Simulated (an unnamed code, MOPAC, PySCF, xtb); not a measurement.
Pair of molecules: CH4O (SMILES CO) (first 6 atoms) with CH5N (SMILES CN); geometry from B3LYP-D3(BJ)/def2-TZVP, rigid monomers moved along the line of their centres of mass till H6···N8 is 2.17 Å.
(charge 0, multiplicity 1):
```xyz
13

C      0.7367     0.2766     0.2620
O      0.5017    -0.9136     0.9811
H     -0.1938     0.7666    -0.0550
H      1.3031     0.0207    -0.6346
H      1.3266     1.0048     0.8358
H      0.0076    -0.6872     1.7961
C      0.4913     0.0726     4.5654
N     -0.7211    -0.2056     3.7872
H      0.9977     0.9381     4.1379
H      1.1696    -0.7761     4.4801
H      0.3100     0.2689     5.6280
H     -1.3625     0.5779     3.8195
H     -1.2141    -1.0089     4.1592
```

Monomers are frozen at their geometry in the pair; levels with a basis set take the counterpoise correction. Rows marked so take none.

Correlated levels freeze the cores. Rows in STO-3G carry no dispersion term and start afresh at each structure. The state that AM1, PM3 reach isn't checked.

Programs: unnamed code (Gaussian orbitals); MOPAC for AM1, PM3 (differences of heats of formation); PySCF for STO-3G rows, the dispersion terms; xtb for the GFN methods. Values without a source in brackets are computed.

| level | interaction energy (kJ/mol) |
|---|---|
| GFN-FF | -33.3 |
| AM1 | -4.2 |
| PM3 | -6.1 |
| HF/STO-3G (no counterpoise) | -20.9 |
| HF/aug-cc-pVDZ | -20.1 |
| B3LYP-D4/def2-TZVPPD | -30.4 |
| PBE0-D3(BJ)/def2-TZVPPD | -31.1 |
| wB97M-V/def2-TZVPPD | -29.2 |
| CCSD(T)/aug-cc-pVDZ | ? |

Complete the blanks.


- CCSD(T)/aug-cc-pVDZ, interaction energy (kJ/mol): -27.2

The unnamed code is a first-principles code.
